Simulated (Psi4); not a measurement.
# Si2H5 (SMILES [SiH2][SiH3]): UM06-2X/def2-SVPD

What is the energy change on altering one bond length of Si2H5 at UM06-2X/def2-SVPD? 

The results are computed with Psi4 1.11.

1 further run of the same task is left out (set aside as unsound or not needed).

### Step 1. The structure to begin with

The species is Si2H5 (7 atoms), meant as a doublet with charge 0. SMILES: `[SiH2][SiH3]`. The coordinates come from a PBE0-D4/def2-TZVP relaxation.

Bond lengths: Si1–Si2 2.324 Å, Si1–H3 1.489 Å, Si1–H4 1.488 Å, Si2–H5 1.487 Å, Si2–H6 1.490 Å, Si2–H7 1.487 Å. Angles: Si1–Si2–H5 109.0°, Si1–Si2–H6 112.7°, Si1–Si2–H7 109.0°, Si2–Si1–H3 114.5°, Si2–Si1–H4 114.5°, H5–Si2–H6 108.5°, H5–Si2–H7 109.1°, H6–Si2–H7 108.5°, H3–Si1–H4 109.9°.

### Step 2. The energy at UM06-2X/def2-SVPD

File h5si2.xyz:

```xyz
7
H5Si2
Si    -0.209600    -1.361200    -0.191100
Si     0.357900     0.889200    -0.062000
H     -0.002600    -2.123900     1.070300
H     -1.573600    -1.624600    -0.725600
H      0.210000     1.502800    -1.408000
H     -0.495800     1.643100     0.898600
H      1.774900     1.006800     0.372200
```

File job.py:

```python
import psi4

psi4.set_memory('1600 MB')
psi4.set_num_threads(1)
psi4.set_output_file('psi4.out', False)

with open('h5si2.xyz') as f:
    atoms = ''.join(f.readlines()[2:])
geom = psi4.geometry('0 2\n' + atoms + 'symmetry c1\nno_reorient\nno_com')

psi4.set_options({
    'reference': 'uks',
    'puream': True,
    'e_convergence': 1e-09,
    'd_convergence': 1e-08,
    'scf_type': 'pk',
    'dft_radial_points': 99,
    'dft_spherical_points': 590,
    'maxiter': 200,
})

energy_value, wavefunction = psi4.energy('m06-2x/def2-SVPD', molecule=geom, return_wfn=True)
psi4.oeprop(wavefunction, 'MAYER_INDICES', 'MULLIKEN_CHARGES', 'QUADRUPOLE', title='M06-2X')
print(f'm06-2x/def2-SVPD energy: {energy_value:.10f} Eh')
for k, v in sorted(psi4.core.scalar_variables().items()):
    print(f'{k:45s} {v:18.10f}')
```

Launch:

```console
python job.py
```

psi4.out:

```text
[...]
  Running in c1 symmetry.
[...]
  Nuclear repulsion =   82.797384022765954
[...]
  Multiplicity = 2
[...]
  Nalpha       = 17
  Nbeta        = 16
[...]
    Number of basis functions: 88
[...]
   @UKS iter   1:  -581.67250396723205   -4.72845e-01   1.89062e-03 ADIIS/DIIS
[...]
   @UKS iter  11:  -581.69779769350373   -1.13687e-11   7.16789e-09 DIIS
[...]
   @S^2 Observed:                7.536189776E-01
[...]
  @UKS Final Energy:  -581.69779769350373
   => Energetics <=
    Nuclear Repulsion Energy =             82.7973840227659537
    One-Electron Energy =                -969.6750393349772139
    Two-Electron Energy =                 325.8546003400887230
    DFT Exchange-Correlation Energy =     -20.6747427213811967
    Empirical Dispersion Energy =           0.0000000000000000
    VV10 Nonlocal Energy =                  0.0000000000000000
    Total Energy =                       -581.6977976935037304
[...]
 Multipole Moments:
 ------------------------------------------------------------------------------------
     Multipole            Electronic (a.u.)      Nuclear  (a.u.)        Total (a.u.)
 ------------------------------------------------------------------------------------
 L = 1.  Multiply by 2.5417464519 to convert [e a0] to [Debye]
 Dipole X            :         -3.7463208            3.7588542            0.0125335
 Dipole Y            :         11.7302876          -11.7234829            0.0068047
 Dipole Z            :          6.2950018           -6.3039374           -0.0089356
 Magnitude           :                                                    0.0168296
 L = 2.  Multiply by 1.3450342976 to convert [e a0^2] to [Debye ang]
 Quadrupole XX       :        -52.7364578           29.7282410          -23.0082167
 Quadrupole XY       :        -44.0097900           43.9227827           -0.0870074
[...]
  Mulliken Charges: (a.u.)
   Center  Symbol    Alpha    Beta     Spin     Total
       1    SI     7.62893  6.63056  0.99837 -0.25948
       2    SI     7.30265  7.29010  0.01255 -0.59275
       3     H     0.41656  0.43359 -0.01703  0.14984
       4     H     0.41654  0.43356 -0.01702  0.14990
       5     H     0.40578  0.40881 -0.00303  0.18541
       6     H     0.42373  0.39458  0.02915  0.18170
       7     H     0.40581  0.40881 -0.00300  0.18538
   Total alpha = 17.00000, Total beta = 16.00000, Total charge =  0.00000
  Mayer Bond Indices:
[...]
```

On the terminal:

```text
m06-2x/def2-SVPD energy: -581.6977976935 Eh
CURRENT ENERGY                                   -581.6977976935
CURRENT REFERENCE ENERGY                         -581.6977976935
DD SOLVATION ENERGY                                 0.0000000000
DFT FUNCTIONAL TOTAL ENERGY                      -581.6977976935
DFT TOTAL ENERGY                                 -581.6977976935
DFT VV10 ENERGY                                     0.0000000000
DFT XC ENERGY                                     -20.6747427214
GRID ELECTRONS ALPHA                               17.0000002053
GRID ELECTRONS BETA                                16.0000000309
GRID ELECTRONS TOTAL                               33.0000002362
NUCLEAR REPULSION ENERGY                           82.7973840228
ONE-ELECTRON ENERGY                              -969.6750393350
PCM POLARIZATION ENERGY                             0.0000000000
PE ENERGY                                           0.0000000000
SCF ITERATION ENERGY                             -581.6977976935
SCF ITERATIONS                                     11.0000000000
SCF TOTAL ENERGY                                 -581.6977976935
TWO-ELECTRON ENERGY                               325.8546003401
XC GRID RADIAL POINTS                              99.0000000000
XC GRID SPHERICAL POINTS                          590.0000000000
XC GRID TOTAL POINTS                           391860.0000000000
```

Run time: 29 s. Hardware: 1 thread of Intel Xeon 6975P-C (Granite Rapids), shared host; peak memory 0.9 GiB.

### Step 3. The distorted shape

File h5si2.json:

```json
{
  "schema_name": "qcschema_input",
  "schema_version": 1,
  "molecule": {
    "schema_name": "qcschema_molecule",
    "schema_version": 2,
    "symbols": ["Si", "Si", "H", "H", "H", "H", "H"],
    "geometry": [-1.19941295, -2.63896474, -0.60728428, -0.12699338, 1.61367493, -0.36332063, -0.80823964, -4.08025885, 1.77641626, -3.77699938, -3.1367186, -1.61734289, -0.40648387, 2.77321088, -2.906892, -1.74025257, 3.03833946, 1.45195028, 3.3540749, 1.90257626, 0.70335606],
    "molecular_charge": 0,
    "molecular_multiplicity": 2,
    "fix_symmetry": "c1"
  },
  "driver": "energy",
  "model": {
    "method": "m06-2x",
    "basis": "def2-SVPD"
  },
  "keywords": {
    "reference": "uks",
    "puream": true,
    "e_convergence": 1e-09,
    "d_convergence": 1e-08,
    "scf_type": "pk",
    "dft_radial_points": 99,
    "dft_spherical_points": 590,
    "maxiter": 200,
    "scf_properties": ["LOWDIN_CHARGES", "MAYER_INDICES", "WIBERG_LOWDIN_INDICES"]
  }
}
```

Launch:

```console
psi4 --qcschema h5si2.json -n 1 --memory 1600MB
```

stdout:

```text
[...]
  Running in c1 symmetry.
[...]
  Nuclear repulsion =   81.344598656566660
[...]
  Multiplicity = 2
[...]
  Nalpha       = 17
  Nbeta        = 16
[...]
    Number of basis functions: 88
[...]
   @UKS iter   1:  -581.63291432759650   -5.43814e-01   1.88577e-03 ADIIS/DIIS
[...]
   @UKS iter  13:  -581.66019897892011   -3.06954e-12   2.84279e-09 DIIS
[...]
   @S^2 Observed:                7.537035622E-01
[...]
    Orbital Energies [Eh]
    ---------------------
    Alpha Occupied:
       1A    -67.041770     2A    -67.025827     3A     -5.576743
       4A     -5.565445     5A     -3.889369     6A     -3.888776
       7A     -3.888383     8A     -3.882897     9A     -3.875819
      10A     -3.875713    11A     -0.638599    12A     -0.564454
      13A     -0.426745    14A     -0.414962    15A     -0.378003
      16A     -0.347837    17A     -0.259973
    Alpha Virtual:
      18A     -0.002342    19A      0.032495    20A      0.035791
      21A      0.051808    22A      0.067129    23A      0.069528
      24A      0.088114    25A      0.106051    26A      0.139396
[...]
  @UKS Final Energy:  -581.66019897892011
   => Energetics <=
    Nuclear Repulsion Energy =             81.3445986565666601
    One-Electron Energy =                -966.5261926440725802
    Two-Electron Energy =                 324.1566900944960707
    DFT Exchange-Correlation Energy =     -20.6352950859102471
    Empirical Dispersion Energy =           0.0000000000000000
    VV10 Nonlocal Energy =                  0.0000000000000000
    Total Energy =                       -581.6601989789201070
[...]
 Multipole Moments:
 ------------------------------------------------------------------------------------
     Multipole            Electronic (a.u.)      Nuclear  (a.u.)        Total (a.u.)
 ------------------------------------------------------------------------------------
 L = 1.  Multiply by 2.5417464519 to convert [e a0] to [Debye]
 Dipole X            :         -0.2094617           -0.0281403           -0.2376020
 Dipole Y            :         -1.4534324            1.3916144           -0.0618180
 Dipole Z            :         -0.9182912            0.8339572           -0.0843340
 Magnitude           :                                                    0.2595928
[...]
```

The result, in JSON:

```text
{
 "driver": "energy",
 "model": {
  "method": "m06-2x",
  "basis": "def2-SVPD"
 },
 "success": true,
 "return_result": -581.6601989789201,
 "properties": {
  "calcinfo_nbasis": 88,
  "calcinfo_nmo": 88,
  "calcinfo_nalpha": 17,
  "calcinfo_nbeta": 16,
  "calcinfo_natom": 7,
  "nuclear_repulsion_energy": 81.34459865656666,
  "return_energy": -581.6601989789201,
  "scf_one_electron_energy": -966.5261926440726,
  "scf_two_electron_energy": 324.15669009449607,
  "scf_xc_energy": -20.635295085910247,
  "scf_dipole_moment": [-0.23760200111046284, -0.06181800726071174, -0.08433397545118126],
  "scf_total_energy": -581.6601989789201,
  "scf_iterations": 13
 }
}
```

Run time: 36 s. Hardware: 1 thread of Intel Xeon 6975P-C (Granite Rapids), shared host; peak memory 0.89 GiB.

### Step 4. Results

At UM06-2X/def2-SVPD:

| quantity | value |
| --- | --- |
| first shape: total energy | -581.69780 Eh |
| first shape: dipole moment | 0.04 D |
| first shape: HOMO energy (highest over α and β) | -6.97 eV |
| first shape: LUMO energy (lowest over α and β) | -2.29 eV |
| first shape: ⟨S²⟩ | 0.754 |
| distorted shape: total energy | -581.66020 Eh |
| distorted shape: dipole moment | 0.66 D |
| distorted shape: HOMO energy (highest over α and β) | -7.07 eV |
| distorted shape: LUMO energy (lowest over α and β) | -2.39 eV |
| distorted shape: ⟨S²⟩ | 0.754 |
| energy change with the Si2–H7 bond stretched from 1.487 to 1.933 Å | 1.023 eV |

What this shows: With the Si2–H7 bond stretched from 1.487 to 1.933 Å the energy rises by 1.02 eV (99 kJ/mol). The first shape isn't relaxed at this level, so the change isn't measured from a minimum.
